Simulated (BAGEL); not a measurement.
**C3H4FO (SMILES C[C](F)C=O): ROHF/6-31G(d) (density fitting with qzvpp-jkfit, spherical functions)**

Aim: the vertical doublet–quartet gap of C3H4FO at ROHF/6-31G* (density fitting with qzvpp-jkfit, spherical functions), from 2 runs. 

The calculation is run with BAGEL 1.2.2.

## Step 1: The structure to begin with

The species is C3H4FO (9 atoms), meant as a doublet with charge 0. SMILES: `C[C](F)C=O`. Geometry: relaxed at GFN2-xTB. This is one conformer, not always the lowest.

Bond lengths: C1–C2 1.474 Å, C2–F3 1.335 Å, C2–C4 1.419 Å, C4–O5 1.223 Å, C1–H6 1.085 Å, C1–H7 1.093 Å, C1–H8 1.093 Å, C4–H9 1.106 Å. Some angles: C1–C2–F3 115.1°, C1–C2–C4 126.6°, F3–C2–C4 118.4°, C2–C4–O5 125.8°, C2–C1–H6 110.7°, C2–C1–H7 110.2°, C2–C1–H8 110.2°, C2–C4–H9 112.9°, O5–C4–H9 121.3°, H6–C1–H7 109.6°.

## Step 2: The energy at ROHF/6-31G(d) (density fitting with qzvpp-jkfit, spherical functions)

input.json reads:

```json
{ "bagel" : [

{
  "title" : "molecule",
  "basis" : "6-31gs.json",
  "df_basis" : "qzvpp-jkfit",
  "angstrom" : "true",
  "geometry" : [
    { "atom" : "C", "xyz" : [      -0.193530,      -1.128390,      -0.199610 ] },
    { "atom" : "C", "xyz" : [       0.397200,       0.221530,      -0.207510 ] },
    { "atom" : "F", "xyz" : [       1.511910,       0.346840,      -0.931790 ] },
    { "atom" : "C", "xyz" : [      -0.099310,       1.365500,       0.468740 ] },
    { "atom" : "O", "xyz" : [       0.405000,       2.480150,       0.455640 ] },
    { "atom" : "H", "xyz" : [      -1.098000,      -1.147960,       0.399070 ] },
    { "atom" : "H", "xyz" : [       0.523670,      -1.851290,       0.197080 ] },
    { "atom" : "H", "xyz" : [      -0.421620,      -1.446350,      -1.219780 ] },
    { "atom" : "H", "xyz" : [      -1.025330,       1.159970,       1.038180 ] }
  ]
},

{ "title" : "rohf", "charge" : 0, "nopen" : 1 },

{ "title" : "print", "file" : "orbitals.molden", "orbitals" : "true" }

]}
```

The basis set 6-31G* is read from a file made from the Basis Set Exchange's data (not shown).

On the command line:

```sh
$ BAGEL_NUM_THREADS=1 BAGEL input.json > input.out
```

Log:

```text
* using 1 threads per process

  ===============================================================
  ===============================================================

  *** Geometry ***

  { "atom" : "C", "xyz" : [     -0.365719,     -2.132348,     -0.377208 ] },
  { "atom" : "C", "xyz" : [      0.750599,      0.418631,     -0.392137 ] },
  { "atom" : "F", "xyz" : [      2.857096,      0.655433,     -1.760828 ] },
  { "atom" : "C", "xyz" : [     -0.187669,      2.580421,      0.885790 ] },
  { "atom" : "O", "xyz" : [      0.765339,      4.686804,      0.861035 ] },
  { "atom" : "H", "xyz" : [     -2.074919,     -2.169330,      0.754133 ] },
  { "atom" : "H", "xyz" : [      0.989593,     -3.498431,      0.372427 ] },
  { "atom" : "H", "xyz" : [     -0.796746,     -2.733205,     -2.305050 ] },
  { "atom" : "H", "xyz" : [     -1.937593,      2.192026,      1.961876 ] },

  Number of auxiliary basis functions:      451

  Since a DF basis is specified, we compute 2- and 3-index integrals:
    o Being stored without compression. Storage requirement is 0.022 GB

  Number of basis functions:       78
  Number of electrons      :       39

    * METHOD: MOLECULE                             0.18

  *** Open-shell HF ***

  === Nuclear Repulsion ===
   166.2608907098

      * DIIS with orbital gradients will be used.

  === ROHF iteration (6-31gs.json) ===
      0       -289.87013858          0.04776231           0.10
      1       -289.99066557          0.04189142           0.10
      2       -290.05326969          0.03307179           0.10
      3       -290.16911543          0.00203474           0.10
      4       -290.17036007          0.00102629           0.10
      5       -290.17089104          0.00058717           0.10
      6       -290.17120864          0.00030636           0.10
      7       -290.17135758          0.00014518           0.10
      8       -290.17143018          0.00006717           0.10
      9       -290.17146188          0.00002761           0.10
     10       -290.17147270          0.00001009           0.10
     11       -290.17147501          0.00000563           0.10
     12       -290.17147702          0.00000169           0.10
     13       -290.17147668          0.00000075           0.10
     14       -290.17147670          0.00000030           0.10
     15       -290.17147679          0.00000009           0.11
     16       -290.17147684          0.00000004           0.10
     17       -290.17147686          0.00000002           0.10
     18       -290.17147686          0.00000001           0.10
     19       -290.17147686          0.00000000           0.11
    * SCF iteration converged.

    * S^2 (ROHF) is 0.7500

    * Permanent dipole moment:
           (    0.873090,     1.566595,    -0.133175) a.u.

    * METHOD: ROHF                                 2.17

    * METHOD: PRINT                                0.01

  ===============================================================
```

Wall time 2.5 s (1 thread of Arm Neoverse V2, shared host); peak memory 0.1 GiB.

## Step 3: The quartet, same level

input.json reads:

```json
{ "bagel": [

{
  "title": "molecule",
  "basis": "6-31gs.json",
  "df_basis": "qzvpp-jkfit",
  "angstrom": true,
  "geometry": [
    { "atom": "C", "xyz": [      -0.193530,      -1.128390,      -0.199610 ] },
    { "atom": "C", "xyz": [       0.397200,       0.221530,      -0.207510 ] },
    { "atom": "F", "xyz": [       1.511910,       0.346840,      -0.931790 ] },
    { "atom": "C", "xyz": [      -0.099310,       1.365500,       0.468740 ] },
    { "atom": "O", "xyz": [       0.405000,       2.480150,       0.455640 ] },
    { "atom": "H", "xyz": [      -1.098000,      -1.147960,       0.399070 ] },
    { "atom": "H", "xyz": [       0.523670,      -1.851290,       0.197080 ] },
    { "atom": "H", "xyz": [      -0.421620,      -1.446350,      -1.219780 ] },
    { "atom": "H", "xyz": [      -1.025330,       1.159970,       1.038180 ] }
  ]
},

{ "title": "rohf", "nopen": 3 },

{ "title": "print", "file": "orbitals.molden", "orbitals": true }

]}
```

The basis set 6-31G* is read from a file made from the Basis Set Exchange's data (not shown).

On the command line:

```sh
$ BAGEL_NUM_THREADS=1 BAGEL input.json > input.out
```

Log:

```text
* using 1 threads per process

  ===============================================================
  ===============================================================

  *** Geometry ***

  { "atom" : "C", "xyz" : [     -0.365719,     -2.132348,     -0.377208 ] },
  { "atom" : "C", "xyz" : [      0.750599,      0.418631,     -0.392137 ] },
  { "atom" : "F", "xyz" : [      2.857096,      0.655433,     -1.760828 ] },
  { "atom" : "C", "xyz" : [     -0.187669,      2.580421,      0.885790 ] },
  { "atom" : "O", "xyz" : [      0.765339,      4.686804,      0.861035 ] },
  { "atom" : "H", "xyz" : [     -2.074919,     -2.169330,      0.754133 ] },
  { "atom" : "H", "xyz" : [      0.989593,     -3.498431,      0.372427 ] },
  { "atom" : "H", "xyz" : [     -0.796746,     -2.733205,     -2.305050 ] },
  { "atom" : "H", "xyz" : [     -1.937593,      2.192026,      1.961876 ] },

  Number of auxiliary basis functions:      451

  Since a DF basis is specified, we compute 2- and 3-index integrals:
    o Being stored without compression. Storage requirement is 0.022 GB

  Number of basis functions:       78
  Number of electrons      :       39

    * METHOD: MOLECULE                             0.18

  *** Open-shell HF ***

  === Nuclear Repulsion ===
   166.2608907098

      * DIIS with orbital gradients will be used.

  === ROHF iteration (6-31gs.json) ===
      0       -289.71640412          0.04045710           0.10
      1       -289.85945067          0.03343200           0.10
      2       -289.92452845          0.02441938           0.10
      3       -289.99821682          0.00415232           0.10
      4       -290.00779227          0.00199370           0.10
      5       -290.01045956          0.00087534           0.10
      6       -290.01108227          0.00023231           0.10
      7       -290.01128151          0.00010116           0.10
      8       -290.01129083          0.00005746           0.10
      9       -290.01130181          0.00002288           0.10
     10       -290.01130327          0.00001267           0.10
     11       -290.01130391          0.00000824           0.10
     12       -290.01130437          0.00000471           0.10
     13       -290.01130460          0.00000186           0.10
     14       -290.01130481          0.00000077           0.10
     15       -290.01130477          0.00000033           0.10
     16       -290.01130479          0.00000014           0.10
     17       -290.01130476          0.00000009           0.10
     18       -290.01130476          0.00000006           0.10
     19       -290.01130475          0.00000004           0.10
     20       -290.01130475          0.00000003           0.10
     21       -290.01130475          0.00000003           0.10
     22       -290.01130475          0.00000002           0.10
     23       -290.01130476          0.00000001           0.10
    * SCF iteration converged.

    * S^2 (ROHF) is 3.7500

    * Permanent dipole moment:
           (    0.738350,     0.554310,    -0.340244) a.u.

    * METHOD: ROHF                                 2.49

    * METHOD: PRINT                                0.01

  ===============================================================
```

It took 2.8 s on 1 thread of Arm Neoverse V2, shared host; peak memory 0.1 GiB.

## Step 4: Results

At ROHF/6-31G* (density fitting with qzvpp-jkfit, spherical functions):

| quantity | value |
| --- | --- |
| doublet: total energy | -290.17148 Eh |
| doublet: dipole moment | 4.57 D |
| doublet: ⟨S²⟩ | 0.750 |
| quartet: total energy | -290.01130 Eh |
| quartet: dipole moment | 2.50 D |
| quartet: ⟨S²⟩ | 3.750 |
| vertical energy of the quartet above the doublet | 4.359 eV |

What this shows: At this shape the quartet lies 4.36 eV (421 kJ/mol) above the doublet.
